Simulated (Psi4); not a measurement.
# SO (sulfur oxide) at UM06-2X/cc-pwCVTZ (sweep point 5)

What is the vertical triplet–singlet gap of SO (sulfur oxide) at UM06-2X/cc-pwCVTZ (sweep point 5)? 

The calculation is run with Psi4 1.11.

### 1 The system as given

SO has 2 atoms, charge 0, and is taken as a triplet. SMILES: `O=S`. Geometry: the measured bond length.

Bond lengths: O1–S2 1.481 Å.

### 2 A single-point energy at UM06-2X/cc-pwCVTZ (sweep point 5)

Contents of calc.dat:

```
memory 1.6 GB

molecule {
  0 3
  O      0.000000     0.000000     0.000000
  S      0.000000     0.000000     1.481087
  units angstrom
  symmetry c1
}

set {
  basis                cc-pwCVTZ
  reference            uks
  puream               true
  scf_type             pk
  dft_radial_points    99
  dft_spherical_points 590
  maxiter              150
}

energy("m06-2x")
print_variables()
```

On the command line:

```
psi4 -i calc.dat -o calc.out -n 1
```

calc.out:

```text
Psi4 1.11 release

   => Loading Basis Set <=

    Name: CC-PWCVTZ
    Role: ORBITAL
    Keyword: BASIS

         ---------------------------------------------------------
                                   SCF
                              UKS Reference
                        1 Threads,   1525 MiB Core
         ---------------------------------------------------------

  ==> Geometry <==

    Molecular point group: c1
    Full point group: C_inf_v

    Geometry (in Angstrom), charge = 0, multiplicity = 3:

       Center              X                  Y                   Z               Mass
    ------------   -----------------  -----------------  -----------------  -----------------
         O            0.000000000000     0.000000000000    -0.987208560131    15.994914619570
         S            0.000000000000     0.000000000000     0.493878439869    31.972071174400

  Running in c1 symmetry.

  Rotational constants: A = ************  B =      0.72082  C =      0.72082 [cm^-1]
  Rotational constants: A = ************  B =  21609.55336  C =  21609.55336 [MHz]
  Nuclear repulsion =   45.733088580049660

  Charge       = 0
  Multiplicity = 3
  Electrons    = 24
  Nalpha       = 13
  Nbeta        = 11

  ==> Algorithm <==

  SCF Algorithm Type is PK.
  DIIS enabled.
  MOM disabled.
  Fractional occupation disabled.
  Guess Type is SAD.
  Energy threshold   = 1.00e-06
  Density threshold  = 1.00e-06
  Integral threshold = 1.00e-12

  ==> Primary Basis <==

  Basis Set: CC-PWCVTZ
    Blend: CC-PWCVTZ
    Number of shells: 34
    Number of basis functions: 102
    Number of Cartesian functions: 118
    Spherical Harmonics?: true
    Max angular momentum: 3

  ==> DFT Potential <==

   => LibXC <=

    Version 7.1.2

   => Composite Functional: M06-2X <=

    Deriv               =              1
    GGA                 =           TRUE
    Meta                =           TRUE

    Exchange Hybrid     =           TRUE
    MP2 Hybrid          =          FALSE

   => Exchange Functionals <=

    1.0000   XC_HYB_MGGA_X_M06_2X

   => Exact (HF) Exchange <=

    0.5400               HF

   => Correlation Functionals <=

    1.0000   XC_MGGA_C_M06_2X

   => LibXC Density Thresholds  <==

    XC_MGGA_C_M06_2X:  1.00E-12
    XC_HYB_MGGA_X_M06_2X:  1.00E-15

   => Molecular Quadrature <=

    Radial Scheme          =       TREUTLER
    Pruning Scheme         =           NONE
    Nuclear Scheme         =       TREUTLER

    Blocking Scheme        =         OCTREE
    BS radius alpha        =              1
    Pruning alpha          =              1
    Radial Points          =             99
    Spherical Points       =            590
    Total Points           =         109454
    Total Blocks           =            893
    Max Points             =            255
    Max Functions          =            102
    Weights Tolerance      =       1.00E-15

  ==> Integral Setup <==

  Using in-core PK algorithm.
   Calculation information:
      Number of atoms:                   2
      Number of AO shells:              34
      Number of primitives:             98
      Number of atomic orbitals:       118
      Number of basis functions:       102

      Integral cutoff                 1.00e-12
      Number of threads:                 1

  Performing in-core PK
  Using 27599262 doubles for integral storage.
  We computed 169085 shell quartets total.
  Whereas there are 177310 unique shell quartets.

  ==> DiskJK: Disk-Based J/K Matrices <==

    J tasked:                  Yes
    K tasked:                  Yes
    wK tasked:                  No
    Memory [MiB]:              825
    Schwarz Cutoff:          1E-12

  Cached 33.4% of DFT collocation blocks in 0.208 [GiB].

  Minimum eigenvalue in the overlap matrix is 2.6601501950E-03.
  Reciprocal condition number of the overlap matrix is 6.5667085456E-04.
    Using symmetric orthogonalization.

  ==> Pre-Iterations <==

  SCF Guess: Superposition of Atomic Densities via on-the-fly atomic UHF (no occupation information).

   -------------------------
    Irrep   Nso     Nmo
   -------------------------
     A        102     102
   -------------------------
    Total     102     102
   -------------------------

  ==> Iterations <==

                        Total Energy        Delta E     RMS |[F,P]|

   @UKS iter SAD:  -472.98669710830103   -4.72987e+02   0.00000e+00
   @UKS iter   1:  -473.27770447674357   -2.91007e-01   5.17341e-03 DIIS/ADIIS
   @UKS iter   2:  -473.08370592760070    1.93999e-01   8.43387e-03 DIIS/ADIIS
   @UKS iter   3:  -473.36656103083220   -2.82855e-01   8.96882e-04 DIIS/ADIIS
   @UKS iter   4:  -473.36893285546574   -2.37182e-03   1.98913e-04 DIIS/ADIIS
   @UKS iter   5:  -473.36919547789944   -2.62622e-04   8.05790e-05 DIIS
   @UKS iter   6:  -473.36924388893755   -4.84110e-05   2.97002e-05 DIIS
   @UKS iter   7:  -473.36925227398501   -8.38505e-06   7.21134e-06 DIIS
   @UKS iter   8:  -473.36925273095511   -4.56970e-07   2.18054e-06 DIIS
   @UKS iter   9:  -473.36925277996028   -4.90052e-08   3.35917e-07 DIIS
  Energy and wave function converged.

  ==> Post-Iterations <==

   Electrons on quadrature grid:
      Nalpha   =   12.9999999808 ; deviation = -1.920e-08
      Nbeta    =   11.0000000003 ; deviation = 3.324e-10
      Ntotal   =   23.9999999811 ; deviation = -1.886e-08

   @Spin Contamination Metric:   1.161484880E-02
   @S^2 Expected:                2.000000000E+00
   @S^2 Observed:                2.011614849E+00
   @S   Expected:                1.000000000E+00
   @S   Observed:                1.000000000E+00

    Orbital Energies [Eh]
    ---------------------

    Alpha Occupied:

       1A    -89.995351     2A    -19.699246     3A     -8.345986
       4A     -6.271310     5A     -6.271310     6A     -6.265191
       7A     -1.218481     8A     -0.778137     9A     -0.546232
      10A     -0.546232    11A     -0.533385    12A     -0.323286
      13A     -0.323286

    Alpha Virtual:

      14A      0.049623    15A      0.283226    16A      0.304287
      17A      0.304287    18A      0.327867    19A      0.327871
      20A      0.349104    21A      0.426789    22A      0.426789
      23A      0.524780    24A      0.681689    25A      0.681689
      26A      0.806937    27A      1.029904    28A      1.342958
      29A      1.342962    30A      1.398219    31A      1.398219
      32A      1.410423    33A      1.410445    34A      1.441965
      35A      1.599518    36A      1.599518    37A      1.617422
      38A      1.617422    39A      1.808741    40A      1.808741
      41A      1.842028    42A      1.842034    43A      1.857449
      44A      2.008134    45A      2.290456    46A      2.373668
      47A      2.373668    48A      2.556198    49A      3.538855
      50A      3.538855    51A      4.220363    52A      4.686756
      53A      5.101191    54A      5.101191    55A      5.106948
      56A      5.106948    57A      5.157464    58A      5.157500
      59A      5.272701    60A      5.602071    61A      5.602082
      62A      5.916768    63A      5.916768    64A      6.186715
      65A      6.186785    66A      6.592889    67A      6.615568
      68A      6.615568    69A      6.760668    70A      7.680033
      71A      7.680033    72A      7.746580    73A      7.746590
      74A      7.861945    75A      7.861945    76A      8.068705
      77A      8.704683    78A      8.704683    79A      9.350816
      80A     11.968528    81A     18.140566    82A     18.140566
      83A     18.966791    84A     21.528460    85A     25.144562
      86A     25.144568    87A     25.217393    88A     25.217393
      89A     25.616401    90A     29.074914    91A     29.074980
      92A     29.264733    93A     29.264733    94A     29.386022
      95A     37.073007    96A     37.073007    97A     37.472434
      98A     71.465365    99A     88.754063   100A     88.754063
     101A     89.403382   102A    104.624804

    Beta Occupied:

       1A    -89.983103     2A    -19.681867     3A     -8.341810
       4A     -6.261774     5A     -6.251788     6A     -6.251788
       7A     -1.166889     8A     -0.700676     9A     -0.491982
      10A     -0.454807    11A     -0.454807

    Beta Virtual:

      12A     -0.082991    13A     -0.082991    14A      0.061436
      15A      0.278657    16A      0.287371    17A      0.287371
      18A      0.350781    19A      0.365570    20A      0.365573
      21A      0.467700    22A      0.467700    23A      0.527682
      24A      0.700533    25A      0.700533    26A      0.823312
      27A      1.034936    28A      1.378759    29A      1.378759
      30A      1.426534    31A      1.426534    32A      1.459537
      33A      1.468841    34A      1.468850    35A      1.628551
      36A      1.628551    37A      1.657761    38A      1.657761
      39A      1.862772    40A      1.873445    41A      1.873445
      42A      1.875982    43A      1.875983    44A      2.042116
      45A      2.312906    46A      2.398501    47A      2.398501
      48A      2.583024    49A      3.585636    50A      3.585636
      51A      4.230801    52A      4.706720    53A      5.101615
      54A      5.101615    55A      5.130464    56A      5.130464
      57A      5.169585    58A      5.169587    59A      5.285596
      60A      5.644741    61A      5.644748    62A      5.941433
      63A      5.941433    64A      6.271274    65A      6.271281
      66A      6.624675    67A      6.651150    68A      6.651150
      69A      6.790680    70A      7.817835    71A      7.817835
      72A      7.832601    73A      7.832631    74A      7.924202
      75A      7.924202    76A      8.115270    77A      8.755312
      78A      8.755312    79A      9.365966    80A     11.992063
      81A     18.164682    82A     18.164682    83A     18.976861
      84A     21.564657    85A     25.163477    86A     25.163477
      87A     25.227047    88A     25.227047    89A     25.624147
      90A     29.192421    91A     29.192430    92A     29.311395
      93A     29.311395    94A     29.423156    95A     37.115476
      96A     37.115476    97A     37.481729    98A     71.494178
      99A     88.727208   100A     88.727208   101A     89.395613
     102A    104.740793

    Final Occupation by Irrep:
              A
    DOCC [    11 ]
    SOCC [     2 ]
    NA   [    13 ]
    NB   [    11 ]

  @UKS Final Energy:  -473.36925277996028

   => Energetics <=

    Nuclear Repulsion Energy =             45.7330885800496603
    One-Electron Energy =                -743.8182465839147426
    Two-Electron Energy =                 240.9734284675853928
    DFT Exchange-Correlation Energy =     -16.2575232436805450
    Empirical Dispersion Energy =           0.0000000000000000
    VV10 Nonlocal Energy =                  0.0000000000000000
    Total Energy =                       -473.3692527799602772

  UHF NO Occupations:
  HONO-2 :   11  A 1.9975040
  HONO-1 :   12  A 1.0000000
  HONO-0 :   13  A 1.0000000
  LUNO+0 :   14  A 0.0024960
  LUNO+1 :   15  A 0.0024960
  LUNO+2 :   16  A 0.0004724
  LUNO+3 :   17  A 0.0002874

Computation Completed

Properties will be evaluated at   0.000000,   0.000000,   0.000000 [a0]

Properties computed using the SCF density matrix

 Multipole Moments:

 ------------------------------------------------------------------------------------
     Multipole            Electronic (a.u.)      Nuclear  (a.u.)        Total (a.u.)
 ------------------------------------------------------------------------------------

 L = 1.  Multiply by 2.5417464519 to convert [e a0] to [Debye]
 Dipole X            :         -0.0000000            0.0000000           -0.0000000
 Dipole Y            :         -0.0000000            0.0000000           -0.0000000
 Dipole Z            :          0.6522952            0.0082894            0.6605846
 Magnitude           :                                                    0.6605846

 ------------------------------------------------------------------------------------

	total time  =         10 seconds =       0.17 minutes

  Variable Map:
  ----------------------------------------------------------------------------
  "CURRENT ENERGY"              =>    -473.369252779960
  "CURRENT REFERENCE ENERGY"    =>    -473.369252779960
  "DD SOLVATION ENERGY"         =>       0.000000000000
  "DFT FUNCTIONAL TOTAL ENERGY" =>    -473.369252779960
  "DFT TOTAL ENERGY"            =>    -473.369252779960
  "DFT VV10 ENERGY"             =>       0.000000000000
  "DFT XC ENERGY"               =>     -16.257523243681
  "GRID ELECTRONS ALPHA"        =>      12.999999980803
  "GRID ELECTRONS BETA"         =>      11.000000000332
  "GRID ELECTRONS TOTAL"        =>      23.999999981135
  "NUCLEAR REPULSION ENERGY"    =>      45.733088580050
  "ONE-ELECTRON ENERGY"         =>    -743.818246583915
  "PCM POLARIZATION ENERGY"     =>       0.000000000000
  "PE ENERGY"                   =>       0.000000000000
  "SCF ITERATION ENERGY"        =>    -473.369252779960
  "SCF ITERATIONS"              =>       9.000000000000
  "SCF TOTAL ENERGY"            =>    -473.369252779960
  "TWO-ELECTRON ENERGY"         =>     240.973428467585
  "XC GRID RADIAL POINTS"       =>      99.000000000000
  "XC GRID SPHERICAL POINTS"    =>     590.000000000000
  "XC GRID TOTAL POINTS"        =>  109454.000000000000

  Array Variable Map:
  ----------------------------------------------------------------------------
  "CURRENT DIPOLE"              =>      -0.000000000000 ... 0.660584636890 1 by 3
  "SCF DIPOLE"                  =>      -0.000000000000 ... 0.660584636890 1 by 3
  "SCF TOTAL ENERGIES"          =>    -472.986697108301 ... -473.369252779960 1 by 10

    Psi4 run time: 0:00:10.08
```

Wall time 11 s (1 thread of Intel Xeon 6975P-C (Granite Rapids), shared host); peak memory 0.83 GiB.

[end of part 1 of 2]
